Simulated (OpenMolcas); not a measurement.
# singlet C2H6B− at 6 levels

We compute a comparison of 6 runs (B3LYP/6-31G*, M06-2X/6-311+G**, M06-L/6-311+G**, TPSS/6-311+G**, r2SCAN/6-311+G**, MP2/6-311+G**) of singlet C2H6B−. 

The results are computed with OpenMolcas 26.06.

**1. The system as given**

The species is C2H6B− (9 atoms), meant as a singlet with charge -1. SMILES of the parent species: `[CH2]BC`. The shape is that of a PBE0-D4/def2-TZVP optimisation. This is one conformer, not always the lowest. That shape belongs to the parent species and isn't relaxed for this state.

Bond lengths: C1–B2 1.531 Å, B2–C3 1.561 Å, C1–H4 1.088 Å, C1–H5 1.087 Å, B2–H6 1.202 Å, C3–H7 1.092 Å, C3–H8 1.097 Å, C3–H9 1.097 Å. Some angles: C1–B2–C3 122.9°, C1–B2–H6 118.3°, C3–B2–H6 118.8°, B2–C1–H4 122.7°, B2–C1–H5 123.3°, B2–C3–H7 115.2°, B2–C3–H8 109.8°, B2–C3–H9 110.0°, H4–C1–H5 113.9°, H7–C3–H8 108.4°.

**2. A single-point energy at B3LYP/6-31G(d) (spherical functions) (run 1)**

run.input reads:

```
&GATEWAY
BasLib = $CurrDir
Coord
9
bohr
C     -1.58755892     1.40463343    -1.93413469
B      0.36244947     1.02196389     0.16837460
C      0.99210622    -1.62535344     1.30731253
H     -2.65808877    -0.14815453    -2.75484274
H     -2.03051072     3.24069133    -2.74123672
H      1.45338836     2.84706138     0.96942950
H     -0.06897500    -3.20365270     0.50550174
H      3.01619187    -2.02049517     1.08923814
H      0.68823825    -1.60475543     3.35823230
Basis = 6-31Gs
Group = NoSym
&SEWARD
GridInput
Grid=UltraFine
End of Grid
&SCF
Charge = -1
KSDFT = B3LYP
Thresholds = 1e-10 1e-07 1e-07 1e-05
PrOrbitals = 1 1
```

The basis set 6-31G* is read from a file made from the Basis Set Exchange's data (not shown).

Launch:

```sh
$ export MOLCAS_MEM=1860
$ pymolcas run.input > run.log
```

The program printed:

```text
--- Start Module: gateway ---
[...]
--- Stop Module: gateway /rc=_RC_ALL_IS_WELL_ ---
--- Start Module: seward ---
[...]
      Basis functions           54
--- Stop Module: seward /rc=_RC_ALL_IS_WELL_ ---
--- Start Module: scf ---
[...]
       Convergence after  17 Iterations
[...]
::    Total KS-DFT energy                            -104.6440033233
[...]
      Total spin, S                                     0.0000000000
[...]
      Total electronic charge=   24.000000
      Total            charge=   -1.000000
[...]
      Dipole Moment (debye):
      Origin of the operator (angstrom)=   -0.0355    0.0993   -0.0675
                   X=  6.1495E-01               Y= -2.1589E+00               Z=  1.0321E+00           Total=  2.4707E+00
      Center of Charge (angstrom)
[...]
--- Stop Module: scf /rc=_RC_ALL_IS_WELL_ ---
[...]
```

It took 10 s on 1 thread of AMD EPYC 9R45 (Zen 5), shared host; peak memory 0.39 GiB.

**3. The energy at M06-2X/6-311+G(d,p) (run 2)**

job.input reads:

```
* C2H6B Kohn-Sham DFT

&GATEWAY
 BASLIB = $CurrDir
 COORD
 9
 bohr
 C     -1.58755892     1.40463343    -1.93413469
 B      0.36244947     1.02196389     0.16837460
 C      0.99210622    -1.62535344     1.30731253
 H     -2.65808877    -0.14815453    -2.75484274
 H     -2.03051072     3.24069133    -2.74123672
 H      1.45338836     2.84706138     0.96942950
 H     -0.06897500    -3.20365270     0.50550174
 H      3.01619187    -2.02049517     1.08923814
 H      0.68823825    -1.60475543     3.35823230
 BASIS = 6-311pGss
 GROUP = NoSym

&SEWARD
 GRIDINPUT
 Grid=UltraFine
 End of Grid

&SCF
 CHARGE = -1
 KSDFT = M062X
 THRESHOLDS = 1e-10 1e-07 1e-07 1e-05
 PRORBITALS = 1 1
```

The basis set 6-311+G** is read from a file made from the Basis Set Exchange's data (not shown).

Launch:

```sh
$ export MOLCAS_MEM=1860
$ pymolcas job.input > job.log
```

The program printed:

```text
--- Start Module: gateway ---
[...]
--- Stop Module: gateway /rc=_RC_ALL_IS_WELL_ ---
--- Start Module: seward ---
[...]
      Basis functions          102
--- Stop Module: seward /rc=_RC_ALL_IS_WELL_ ---
[...]
--- Start Module: scf ---
[...]
       Convergence after  18 Iterations
[...]
::    Total KS-DFT energy                            -104.6352530528
[...]
      Total spin, S                                     0.0000000000
[...]
      Total electronic charge=   24.000000
      Total            charge=   -1.000000
[...]
      Dipole Moment (debye):
      Origin of the operator (angstrom)=   -0.0355    0.0993   -0.0675
                   X=  1.0167E+00               Y= -2.3391E+00               Z=  1.4847E+00           Total=  2.9512E+00
      Center of Charge (angstrom)
[...]
--- Stop Module: scf /rc=_RC_ALL_IS_WELL_ ---
[...]
```

Wall time 34 s (1 thread of AMD EPYC 9R45 (Zen 5), shared host); peak memory 0.57 GiB.

Runs 3 to 4 aren't shown in full; the table further down has their settings and results.

**4. The energy at r2SCAN/6-311+G(d,p) (run 5)**

run.inp reads:

```
* C2H6B Kohn-Sham DFT

&GATEWAY
  BasLib=$CurrDir
  Coord
  9
  bohr
  C     -1.58755892     1.40463343    -1.93413469
  B      0.36244947     1.02196389     0.16837460
  C      0.99210622    -1.62535344     1.30731253
  H     -2.65808877    -0.14815453    -2.75484274
  H     -2.03051072     3.24069133    -2.74123672
  H      1.45338836     2.84706138     0.96942950
  H     -0.06897500    -3.20365270     0.50550174
  H      3.01619187    -2.02049517     1.08923814
  H      0.68823825    -1.60475543     3.35823230
  Basis=6-311pGss
  Group=NoSym

&SEWARD
  GridInput
  Grid=UltraFine
  End of Grid

&SCF
  Charge=-1
  KSDFT=2
  1.0 MGGA_X_R2SCAN
  1.0 MGGA_C_R2SCAN
  Thresholds=1e-10 1e-07 1e-07 1e-05
  PrOrbitals=1 2
```

The basis set 6-311+G** is read from a file made from the Basis Set Exchange's data (not shown).

Launch:

```sh
$ export MOLCAS_MEM=1860
$ pymolcas run.inp > run.log
```

The program printed:

```text
--- Start Module: gateway ---
[...]
--- Stop Module: gateway /rc=_RC_ALL_IS_WELL_ ---
--- Start Module: seward ---
[...]
      Basis functions          102
--- Stop Module: seward /rc=_RC_ALL_IS_WELL_ ---
[...]
--- Start Module: scf ---
[...]
       Convergence after  19 Iterations
[...]
::    Total KS-DFT energy                            -104.6201877189
[...]
      Total spin, S                                     0.0000000000
[...]
      Total electronic charge=   24.000000
      Total            charge=   -1.000000
[...]
      Dipole Moment (debye):
      Origin of the operator (angstrom)=   -0.0355    0.0993   -0.0675
                   X=  9.7128E-01               Y= -2.4006E+00               Z=  1.4481E+00           Total=  2.9671E+00
      Center of Charge (angstrom)
[...]
--- Stop Module: scf /rc=_RC_ALL_IS_WELL_ ---
[...]
```

Run time: 34 s. Hardware: 1 thread of AMD EPYC 9R45 (Zen 5), shared host; peak memory 0.58 GiB.

**5. A single-point energy at MP2/6-311+G(d,p) (run 6)**

geom.xyz reads:

```xyz
9

C     -0.840100     0.743300    -1.023500
B      0.191800     0.540800     0.089100
C      0.525000    -0.860100     0.691800
H     -1.406600    -0.078400    -1.457800
H     -1.074500     1.714900    -1.450600
H      0.769100     1.506600     0.513000
H     -0.036500    -1.695300     0.267500
H      1.596100    -1.069200     0.576400
H      0.364200    -0.849200     1.777100
```

job.inp reads:

```
* C2H6B MP2
&GATEWAY
BasLib
$CurrDir
Coord
geom.xyz
Basis
6-311pGss
Group
NoSym
&SEWARD
&SCF
Charge
-1
Thresholds
1e-10 1e-07 1e-07 1e-05
PrOrbitals
0
&MBPT2
Frozen
3
```

The basis set 6-311+G** is read from a file made from the Basis Set Exchange's data (not shown).

Launch:

```sh
$ export MOLCAS_MEM=1860
$ pymolcas job.inp > job.log
```

The program printed:

```text
--- Start Module: gateway ---
[...]
--- Stop Module: gateway /rc=_RC_ALL_IS_WELL_ ---
[...]
      Basis functions          102
[...]
--- Start Module: scf ---
[...]
       Convergence after  17 Iterations
[...]
::    Total SCF energy                               -103.9007187162
[...]
      Total spin, S                                     0.0000000000
[...]
      Total electronic charge=   24.000000
      Total            charge=   -1.000000
[...]
      Dipole Moment (debye):
      Origin of the operator (angstrom)=   -0.0355    0.0993   -0.0675
                   X=  1.2401E+00               Y= -2.5055E+00               Z=  1.7483E+00           Total=  3.2972E+00
      Center of Charge (angstrom)
[...]
--- Stop Module: scf /rc=_RC_ALL_IS_WELL_ ---
[...]
--- Start Module: mbpt2 ---
[...]
WARNING!
Default frozen orbitals as non valence orbitals is overwritten by user input.
Default values:   3
[...]
       Reference weight ( Cref**2 )         =        0.86095
::    Total MBPT2 energy                             -104.3198846179
[...]
      Total MBPT2 calculations                           0.22      0.25
--- Stop Module: mbpt2 /rc=_RC_ALL_IS_WELL_ ---
[...]
```

Run time: 7.2 s. Hardware: 1 thread of AMD EPYC 9R45 (Zen 5), shared host; peak memory 0.58 GiB.

**6. The series**

| run | level | integration grid | frozen core orbitals | energy (Eh) | HOMO energy (eV) | LUMO energy (eV) | HOMO–LUMO gap (eV) | wall time |
| --- | --- | --- | --- | --- | --- | --- | --- | --- |
| 1 | B3LYP/6-31G* (spherical functions) | UltraFine | – | -104.644003 | 1.85 | 7.94 | 6.10 | 10 s |
| 2 | M06-2X/6-311+G** | UltraFine | – | -104.635253 | -0.56 | 3.69 | 4.25 | 34 s |
| 3 | M06-L/6-311+G** | UltraFine | – | -104.676738 | 1.39 | 3.69 | 2.30 | 37 s |
| 4 | TPSS/6-311+G** | UltraFine | – | -104.719289 | 1.33 | 3.40 | 2.07 | 37 s |
| 5 | r2SCAN/6-311+G** | UltraFine | – | -104.620188 | 1.20 | 3.95 | 2.75 | 34 s |
| 6 | MP2/6-311+G** | – | 3 | -104.319885 | -1.47 | 4.78 | 6.26 | 7.2 s |

**7. Results**

| quantity | value |
| --- | --- |
| run 6: total energy | -104.31988 Eh |
| run 6: HOMO energy (Hartree–Fock orbitals) | -1.47 eV |
| run 6: LUMO energy (Hartree–Fock orbitals) | 4.78 eV |
| run 6: HOMO–LUMO gap (to an unbound level, set by the basis) | 6.26 eV |
| run 6: correlation energy (3 core orbitals frozen) | -419.2 mEh |

What this shows: The two ends differ in method and basis. The empty levels of an anion lie above zero and hang on the basis. Totals of different functionals can't be ranked against each other. In runs 1, 3, 4, 5 the HOMO lies above zero, so the outermost electron may be held by the basis alone. All runs together took 2.7 min, the longest 37 s.
